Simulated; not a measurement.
Here is a job for the program: an oxygen atom in an excited quintet state (restricted open-shell), not its triplet ground state. One electron sits in a 3s-like orbital, which def2-TZVP describes poorly for lack of diffuse functions, so the energy lies too high for this state.
Input:
```yaml
crystal:
  periodic: [false, false, false]
  atoms:
    - {symbol: O, position_ang: [0.00000000, 0.00000000, 0.00000000]}
basis:
  gaussian:
    orbitals: def2-TZVP
hamiltonian:
  xc: r2scan
magnetization: {spin_polarized: false, initial_magnetization: 4}
```

Question: Predict the total energy from R2SCAN/def2-TZVP.

Answer: -74.4986 Eh

Question: What is the computed number of basis functions (R2SCAN/def2-TZVP)?

Answer: 31
